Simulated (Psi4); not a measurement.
**CH2BN (BH2(CN)) at DSD-PBEP86/cc-pVTZ (density fitting for correlation)**

What is the vertical ionisation energy of CH2BN (BH2(CN)) at DSD-PBEP86/cc-pVTZ (density fitting for correlation)? 

The calculation is run with Psi4 1.11.

2 further runs of the same task are left out: 2 set aside as unsound or not needed.

### Step 1. The system as given

CH2BN: 5 atoms, total charge 0, spin state singlet. SMILES: `[H]B([H])C#N`. The coordinates come from a GFN2-xTB relaxation.

Bond lengths: B1–C4 1.511 Å, C4–N5 1.149 Å, B1–H2 1.166 Å, B1–H3 1.166 Å. Angles: B1–C4–N5 180.0°, H2–B1–C4 118.9°, H3–B1–C4 118.9°, H2–B1–H3 122.2°.

### Step 2. A single-point energy at DSD-PBEP86/cc-pVTZ (density fitting for correlation)

Input file ch2bn.xyz:

```xyz
5
CH2BN
B      0.303740     0.527560     0.008500
H      1.468860     0.505990     0.058320
H     -0.298270     1.526000    -0.026970
C     -0.450670    -0.781610    -0.012050
N     -1.023660    -1.777940    -0.027800
```

Input file run.py:

```python
import numpy as np
from ase.calculators.psi4 import Psi4
from ase.io import read

atoms = read('ch2bn.xyz')
calc = Psi4(atoms=atoms, method='dsd-pbep86', basis='cc-pVTZ', memory='1600MB', num_threads=1, charge=0, multiplicity=1, label='psi4-calc')
calc.psi4.set_options({'puream': True, 'e_convergence': 1e-09, 'd_convergence': 1e-08, 'scf_type': 'pk', 'dft_radial_points': 99, 'dft_spherical_points': 590, 'num_frozen_docc': 3})
atoms.calc = calc

print(f'energy: {atoms.get_potential_energy():.6f} eV')
```

Run with:

```bash
$ python run.py
```

psi4-calc.dat:

```text
[...]
  Running in c1 symmetry.
[...]
  Nuclear repulsion =   46.535006320143779
[...]
  Multiplicity = 1
[...]
  Nalpha       = 10
  Nbeta        = 10
[...]
    Number of basis functions: 118
[...]
   @RKS iter   1:  -118.41230950337273   -1.03311e+00   2.66112e-03 ADIIS/DIIS
[...]
   @RKS iter  11:  -118.45944406878424   -1.77636e-12   2.09014e-09 DIIS
[...]
    Orbital Energies [Eh]
    ---------------------
    Doubly Occupied:
       1A    -15.159395     2A    -10.893443     3A     -7.359771
       4A     -1.134599     5A     -0.765521     6A     -0.574289
       7A     -0.524952     8A     -0.506681     9A     -0.459095
      10A     -0.435465
[...]
  @RKS Final Energy:  -118.45944406878424
   => Energetics <=
    Nuclear Repulsion Energy =             46.5350063201437791
    One-Electron Energy =                -250.8862955332964475
    Two-Electron Energy =                  90.7454870554682600
    DFT Exchange-Correlation Energy =      -4.8536419110998397
    Empirical Dispersion Energy =           0.0000000000000000
    VV10 Nonlocal Energy =                  0.0000000000000000
    Total Energy =                       -118.4594440687842365
[...]
 Multipole Moments:
 ------------------------------------------------------------------------------------
     Multipole            Electronic (a.u.)      Nuclear  (a.u.)        Total (a.u.)
 ------------------------------------------------------------------------------------
 L = 1.  Multiply by 2.5417464519 to convert [e a0] to [Debye]
 Dipole X            :         -0.5979408            1.1688179            0.5708771
 Dipole Y            :         -1.0368576            2.0286781            0.9918205
 Dipole Z            :         -0.0150504            0.0309818            0.0159314
 Magnitude           :                                                    1.1444922
[...]
```

The script printed:

```text
energy: -3229.740560 eV
```

It took 11 s on 1 thread of AMD EPYC 9R45 (Zen 5), shared host; peak memory 0.74 GiB.

### Step 3. The doublet cation at the same level

ch2bn.xyz is that of step 2.

Input file run.py:

```python
import numpy as np
from ase.calculators.psi4 import Psi4
from ase.io import read

a = read('ch2bn.xyz')
calc = Psi4(atoms=a, method='dsd-pbep86', basis='cc-pVTZ', memory='1600MB', num_threads=1, charge=1, multiplicity=2, label='psi4-calc', reference='uks')
calc.psi4.set_options({'puream': True, 'e_convergence': 1e-09, 'd_convergence': 1e-08, 'scf_type': 'pk', 'dft_radial_points': 99, 'dft_spherical_points': 590, 'num_frozen_docc': 3, 'maxiter': 200})
a.calc = calc

print(f'energy: {a.get_potential_energy():.6f} eV')
```

Run with:

```bash
$ python run.py
```

psi4-calc.dat:

```text
[...]
  Running in c1 symmetry.
[...]
  Nuclear repulsion =   46.535006320143779
[...]
  Multiplicity = 2
[...]
  Nalpha       = 10
  Nbeta        = 9
[...]
    Number of basis functions: 118
[...]
   @UKS iter   1:  -117.94353047450714   -5.64333e-01   2.25876e-03 ADIIS/DIIS
[...]
   @UKS iter  17:  -118.02156485407333   -6.50857e-12   6.97017e-09 DIIS
[...]
   @S^2 Observed:                7.640516806E-01
[...]
    Orbital Energies [Eh]
    ---------------------
    Alpha Occupied:
       1A    -15.540921     2A    -11.275354     3A     -7.620160
       4A     -1.542200     5A     -1.064501     6A     -0.876096
       7A     -0.873836     8A     -0.815294     9A     -0.811092
      10A     -0.745989
    Alpha Virtual:
      11A     -0.295846    12A     -0.218156    13A     -0.102581
      14A     -0.076737    15A     -0.014926    16A     -0.004834
      17A     -0.003235    18A      0.065577    19A      0.065920
      20A      0.066675    21A      0.182709    22A      0.188864
      23A      0.204727    24A      0.225330    25A      0.271906
[...]
  @UKS Final Energy:  -118.02156485407333
   => Energetics <=
    Nuclear Repulsion Energy =             46.5350063201437791
    One-Electron Energy =                -244.4337558723404413
    Two-Electron Energy =                  84.6327564035926656
    DFT Exchange-Correlation Energy =      -4.7555717054693494
    Empirical Dispersion Energy =           0.0000000000000000
    VV10 Nonlocal Energy =                  0.0000000000000000
    Total Energy =                       -118.0215648540733326
[...]
 Multipole Moments:
 ------------------------------------------------------------------------------------
     Multipole            Electronic (a.u.)      Nuclear  (a.u.)        Total (a.u.)
 ------------------------------------------------------------------------------------
 L = 1.  Multiply by 2.5417464519 to convert [e a0] to [Debye]
 Dipole X            :         -0.6471366            1.1688179            0.5216814
 Dipole Y            :         -1.1216121            2.0286781            0.9070660
 Dipole Z            :         -0.0164838            0.0309818            0.0144980
 Magnitude           :                                                    1.0464847
[...]
```

The script printed:

```text
energy: -3216.875918 eV
```

Wall time 27 s (1 thread of AMD EPYC 9R45 (Zen 5), shared host); peak memory 0.74 GiB.

### Step 4. Outcome

At DSD-PBEP86/cc-pVTZ (density fitting for correlation), 3 core orbitals frozen:

| quantity | value |
| --- | --- |
| singlet CH2BN: total energy | -118.69078 Eh |
| singlet CH2BN: HOMO energy (SCF part's orbitals) | -11.85 eV |
| singlet CH2BN: LUMO energy (SCF part's orbitals) | -1.04 eV |
| singlet CH2BN: HOMO–LUMO gap (SCF part's orbitals) | 10.81 eV |
| doublet cation: total energy | -118.21801 Eh |
| doublet cation: HOMO energy (SCF part's orbitals) (highest over α and β) | -20.16 eV |
| doublet cation: LUMO energy (SCF part's orbitals) (lowest over α and β) | -12.08 eV |
| doublet cation: ⟨S²⟩ | 0.764 |
| vertical ionisation energy (to the doublet cation) | 12.865 eV |

The vertical ionisation energy comes to 12.86 eV (297 kcal/mol). The negative HOMO energy of the first species, 11.85 eV, lies 1.02 eV below that difference.
